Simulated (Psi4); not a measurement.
# MP2/6-311+G(d,p) (density fitting with def2-universal-jkfit, density fitting for correlation, sweep point 3) run of NH3 (ammonia), part 2 of 2

Psi4 1.11. Earlier steps stand in the parts before.

### 3 The triplet, same level

Contents of job.inp:

```
memory 1.6 GB

molecule geom {
  0 3
  N     -0.13211075     0.47142998     0.20962732
  H      0.92685397    -0.57035714     1.41574502
  H     -1.67709414    -0.57058391    -0.22470733
  H      0.88235092     0.66949217    -1.40066500
  units au
  symmetry c1
}

set basis 6-311+G**
set reference uhf
set puream true
set scf_type df
set num_frozen_docc 1
set df_basis_scf def2-universal-jkfit
set maxiter 100

energy('mp2')
print_variables()
```

Started as:

```sh
$ psi4 -n 1 job.inp job.out
```

job.out:

```text
Psi4 1.11 release

   => Loading Basis Set <=

    Name: 6-311+G**
    Role: ORBITAL
    Keyword: BASIS

         ---------------------------------------------------------
                                   SCF
                              UHF Reference
                        1 Threads,   1525 MiB Core
         ---------------------------------------------------------

  ==> Geometry <==

    Molecular point group: c1
    Full point group: C1

    Geometry (in Bohr), charge = 0, multiplicity = 3:

       Center              X                  Y                   Z               Mass
    ------------   -----------------  -----------------  -----------------  -----------------
         N           -0.031279273348     0.111619493519     0.049632525478    14.003074004430
         H            1.027685446652    -0.930167626481     1.255750225478     1.007825032230
         H           -1.576262663348    -0.930394396481    -0.384702124522     1.007825032230
         H            0.983182396652     0.309681683519    -1.560659794522     1.007825032230

  Running in c1 symmetry.

  Rotational constants: A =      9.98899  B =      9.98872  C =      6.30654 [cm^-1]
  Rotational constants: A = 299462.26805  B = 299454.39387  C = 189065.44386 [MHz]
  Nuclear repulsion =   11.949539017705407

  Charge       = 0
  Multiplicity = 3
  Electrons    = 10
  Nalpha       = 6
  Nbeta        = 4

  ==> Algorithm <==

  SCF Algorithm Type is DF.
  DIIS enabled.
  MOM disabled.
  Fractional occupation disabled.
  Guess Type is SAD.
  Energy threshold   = 1.00e-08
  Density threshold  = 1.00e-08
  Integral threshold = 1.00e-12

  ==> Primary Basis <==

  Basis Set: 6-311+G**
    Blend: 6-311+G**
    Number of shells: 22
    Number of basis functions: 40
    Number of Cartesian functions: 41
    Spherical Harmonics?: true
    Max angular momentum: 2

   => Loading Basis Set <=

    Name: DEF2-UNIVERSAL-JKFIT
    Role: JKFIT
    Keyword: DF_BASIS_SCF

  ==> Integral Setup <==

  DFHelper Memory: AOs need 0.002 GiB; user supplied 1.118 GiB.
  SCF_SUBTYPE=INCORE selected. In-core MEM_DF algorithm will be used.
  Using in-core AOs.

  ==> MemDFJK: Density-Fitted J/K Matrices <==

    J tasked:                   Yes
    K tasked:                   Yes
    wK tasked:                   No
    Memory [MiB]:              1144
    Algorithm:                 Core
    Schwarz Cutoff:           1E-12
    Mask sparsity (%):       0.0000
    Fitting Condition:        1E-10

   => Auxiliary Basis Set <=

  Basis Set: DEF2-UNIVERSAL-JKFIT
    Blend: DEF2-UNIVERSAL-JKFIT
    Number of shells: 43
    Number of basis functions: 131
    Number of Cartesian functions: 153
    Spherical Harmonics?: true
    Max angular momentum: 4

  Minimum eigenvalue in the overlap matrix is 5.4490027126E-03.
  Reciprocal condition number of the overlap matrix is 8.9638147351E-04.
    Using symmetric orthogonalization.

  ==> Pre-Iterations <==

  SCF Guess: Superposition of Atomic Densities via on-the-fly atomic UHF (no occupation information).

   -------------------------
    Irrep   Nso     Nmo
   -------------------------
     A         40      40
   -------------------------
    Total      40      40
   -------------------------

  ==> Iterations <==

                           Total Energy        Delta E     RMS |[F,P]|

   @DF-UHF iter SAD:   -55.66565436469422   -5.56657e+01   0.00000e+00
   @DF-UHF iter   1:   -55.97853785495435   -3.12883e-01   5.20310e-03 DIIS/ADIIS
   @DF-UHF iter   2:   -56.00445810101051   -2.59202e-02   1.45801e-03 DIIS/ADIIS
   @DF-UHF iter   3:   -56.00737727284586   -2.91917e-03   5.34155e-04 DIIS/ADIIS
   @DF-UHF iter   4:   -56.00790002772149   -5.22755e-04   1.81365e-04 DIIS/ADIIS
   @DF-UHF iter   5:   -56.00801539531111   -1.15368e-04   7.63946e-05 DIIS
   @DF-UHF iter   6:   -56.00804379254316   -2.83972e-05   2.86615e-05 DIIS
   @DF-UHF iter   7:   -56.00804688095473   -3.08841e-06   8.57319e-06 DIIS
   @DF-UHF iter   8:   -56.00804711320416   -2.32249e-07   2.16776e-06 DIIS
   @DF-UHF iter   9:   -56.00804712915739   -1.59532e-08   5.46149e-07 DIIS
   @DF-UHF iter  10:   -56.00804712994540   -7.88013e-10   1.03453e-07 DIIS
   @DF-UHF iter  11:   -56.00804712996445   -1.90497e-11   1.88577e-08 DIIS
   @DF-UHF iter  12:   -56.00804712996531   -8.59757e-13   5.03490e-09 DIIS
  Energy and wave function converged.

  ==> Post-Iterations <==

   @Spin Contamination Metric:   6.627002314E-03
   @S^2 Expected:                2.000000000E+00
   @S^2 Observed:                2.006627002E+00
   @S   Expected:                1.000000000E+00
   @S   Observed:                1.000000000E+00

    Orbital Energies [Eh]
    ---------------------

    Alpha Occupied:

       1A    -15.750709     2A     -1.357521     3A     -0.793603
       4A     -0.793599     5A     -0.717332     6A     -0.141037

    Alpha Virtual:

       7A      0.103224     8A      0.103225     9A      0.111946
      10A      0.203192    11A      0.203194    12A      0.249612
      13A      0.565404    14A      0.565407    15A      0.721279
      16A      0.815611    17A      0.815613    18A      0.822893
      19A      0.989292    20A      1.230313    21A      1.230325
      22A      1.688009    23A      1.697983    24A      1.840134
      25A      1.840145    26A      2.081172    27A      2.081181
      28A      2.469743    29A      2.691879    30A      2.691886
      31A      2.817853    32A      2.817856    33A      2.825533
      34A      3.002679    35A      3.277008    36A      3.277022
      37A      4.265684    38A      5.047155    39A      5.047174
      40A     36.866076

    Beta Occupied:

       1A    -15.705120     2A     -1.218137     3A     -0.755805
       4A     -0.755801

    Beta Virtual:

       5A     -0.038377     6A      0.091385     7A      0.137982
       8A      0.137983     9A      0.196000    10A      0.242306
      11A      0.242308    12A      0.293522    13A      0.584621
      14A      0.584626    15A      0.751367    16A      0.848938
      17A      0.848940    18A      0.949661    19A      1.059719
      20A      1.263038    21A      1.263050    22A      1.700198
      23A      1.748895    24A      1.849913    25A      1.849924
      26A      2.120195    27A      2.120204    28A      2.513538
      29A      2.699361    30A      2.699370    31A      2.858607
      32A      2.870707    33A      2.870711    34A      3.040373
      35A      3.310320    36A      3.310334    37A      4.376512
      38A      5.072920    39A      5.072939    40A     36.899481

    Final Occupation by Irrep:
              A
    DOCC [     4 ]
    SOCC [     2 ]
    NA   [     6 ]
    NB   [     4 ]

  @DF-UHF Final Energy:   -56.00804712996531

   => Energetics <=

    Nuclear Repulsion Energy =             11.9495390177054066
    One-Electron Energy =                 -97.9265083805190386
    Two-Electron Energy =                  29.9689222328483211
    Total Energy =                        -56.0080471299653126

  UHF NO Occupations:
  HONO-2 :    4  A 1.9979979
  HONO-1 :    5  A 1.0000000
  HONO-0 :    6  A 1.0000000
  LUNO+0 :    7  A 0.0020021
  LUNO+1 :    8  A 0.0006568
  LUNO+2 :    9  A 0.0006568
  LUNO+3 :   10  A 0.0000003

Computation Completed

Properties will be evaluated at   0.000000,   0.000000,   0.000000 [a0]

Properties computed using the SCF density matrix

 Multipole Moments:

 ------------------------------------------------------------------------------------
     Multipole            Electronic (a.u.)      Nuclear  (a.u.)        Total (a.u.)
 ------------------------------------------------------------------------------------

 L = 1.  Multiply by 2.5417464519 to convert [e a0] to [Debye]
 Dipole X            :         -0.4172422            0.2156503           -0.2015919
 Dipole Y            :          1.4889165           -0.7695439            0.7193726
 Dipole Z            :          0.6620586           -0.3421840            0.3198746
 Magnitude           :                                                    0.8126845

 ------------------------------------------------------------------------------------

	total time  =          2 seconds =       0.03 minutes

  //>>>>>>>>>>>>>>>>>>>>>>>>>>>>>>>>>>>//
  //               DFMP2               //
  //<<<<<<<<<<<<<<<<<<<<<<<<<<<<<<<<<<<//

   => Loading Basis Set <=

    Name: (6-311+G** AUX)
    Role: RIFIT
    Keyword: DF_BASIS_MP2

	 --------------------------------------------------------
	                          DF-MP2
	      2nd-Order Density-Fitted Moller-Plesset Theory
	              UMP2 Wavefunction,   1 Threads

	 --------------------------------------------------------

	 --------------------------------------------------------
	                 NBF =    40, NAUX =   196
	 --------------------------------------------------------
	   CLASS    FOCC     OCC    AOCC    AVIR     VIR    FVIR
	   ALPHA       1       6       5      34      34       0
	    BETA       1       4       3      36      36       0
	 --------------------------------------------------------

	-----------------------------------------------------------
	 ==================> DF-MP2 Energies <====================
	-----------------------------------------------------------
	 Reference Energy          =     -56.0080471299653126 [Eh]
	 Singles Energy            =      -0.0000000000000000 [Eh]
	 Same-Spin Energy          =      -0.0396366949099953 [Eh]
	 Opposite-Spin Energy      =      -0.1258625923896285 [Eh]
	 Correlation Energy        =      -0.1654992872996237 [Eh]
	 Total Energy              =     -56.1735464172649372 [Eh]
	-----------------------------------------------------------
	 ================> DF-SCS-MP2 Energies <==================
	-----------------------------------------------------------
	 SCS Same-Spin Scale       =       0.3333333333333333 [-]
	 SCS Opposite-Spin Scale   =       1.2000000000000000 [-]
	 SCS Same-Spin Energy      =      -0.0132122316366651 [Eh]
	 SCS Opposite-Spin Energy  =      -0.1510351108675541 [Eh]
	 SCS Correlation Energy    =      -0.1642473425042192 [Eh]
	 SCS Total Energy          =     -56.1722944724695310 [Eh]
	-----------------------------------------------------------

	total time  =          0 seconds =       0.00 minutes

  Variable Map:
  ----------------------------------------------------------------------------
  "CURRENT CORRELATION ENERGY"           =>      -0.165499287300
  "CURRENT ENERGY"                       =>     -56.173546417265
  "CURRENT REFERENCE ENERGY"             =>     -56.008047129965
  "CUSTOM SCS-MP2 CORRELATION ENERGY"    =>      -0.164247342504
  "CUSTOM SCS-MP2 TOTAL ENERGY"          =>     -56.172294472470
  "DD SOLVATION ENERGY"                  =>       0.000000000000
  "HF KINETIC ENERGY"                    =>      56.205111287717
  "HF POTENTIAL ENERGY"                  =>    -112.213158417682
  "HF TOTAL ENERGY"                      =>     -56.008047129965
  "HF VIRIAL RATIO"                      =>       1.996493839204
  "MP2 CORRELATION ENERGY"               =>      -0.165499287300
  "MP2 DOUBLES ENERGY"                   =>      -0.165499287300
  "MP2 OPPOSITE-SPIN CORRELATION ENERGY" =>      -0.125862592390
  "MP2 SAME-SPIN CORRELATION ENERGY"     =>      -0.039636694910
  "MP2 SINGLES ENERGY"                   =>      -0.000000000000
  "MP2 TOTAL ENERGY"                     =>     -56.173546417265
  "NUCLEAR REPULSION ENERGY"             =>      11.949539017705
  "ONE-ELECTRON ENERGY"                  =>     -97.926508380519
  "PCM POLARIZATION ENERGY"              =>       0.000000000000
  "PE ENERGY"                            =>       0.000000000000
  "SCF ITERATION ENERGY"                 =>     -56.008047129965
  "SCF ITERATIONS"                       =>      12.000000000000
  "SCF TOTAL ENERGY"                     =>     -56.008047129965
  "SCS-MP2 CORRELATION ENERGY"           =>      -0.164247342504
  "SCS-MP2 TOTAL ENERGY"                 =>     -56.172294472470
  "TWO-ELECTRON ENERGY"                  =>      29.968922232848

  Array Variable Map:
  ----------------------------------------------------------------------------
  "CURRENT DIPOLE"                       =>      -0.201591928100 ... 0.319874572438 1 by 3
  "SCF DIPOLE"                           =>      -0.201591928100 ... 0.319874572438 1 by 3
  "SCF TOTAL ENERGIES"                   =>     -55.665654364694 ... -56.008047129965 1 by 13

    Psi4 run time: 0:00:02.48
```

Run time: 5.1 s. Hardware: 1 thread of Intel Xeon at 2.70GHz, shared host; peak memory 0.19 GiB.

### 4 Outcome

What follows sums up all 2 parts.

At MP2/6-311+G** (density fitting with def2-universal-jkfit, density fitting for correlation, sweep point 3), 1 core orbital frozen:

| quantity | value |
| --- | --- |
| singlet: total energy | -56.41528 Eh |
| singlet: HOMO energy (Hartree–Fock orbitals) | -11.62 eV |
| singlet: LUMO energy (Hartree–Fock orbitals) | 2.70 eV |
| singlet: HOMO–LUMO gap (Hartree–Fock orbitals) | 14.32 eV |
| singlet: correlation energy (1 core orbital frozen) | -201.0 mEh |
| triplet: total energy | -56.17355 Eh |
| triplet: HOMO energy (Hartree–Fock orbitals) (highest over α and β) | -3.84 eV |
| triplet: LUMO energy (Hartree–Fock orbitals) (lowest over α and β) | -1.04 eV |
| triplet: correlation energy (1 core orbital frozen) | -165.5 mEh |
| triplet: ⟨S²⟩ of the reference determinant | 2.007 |
| vertical energy of the triplet above the singlet | 6.578 eV |

In words: At this shape the triplet lies 6.58 eV (635 kJ/mol) above the singlet.
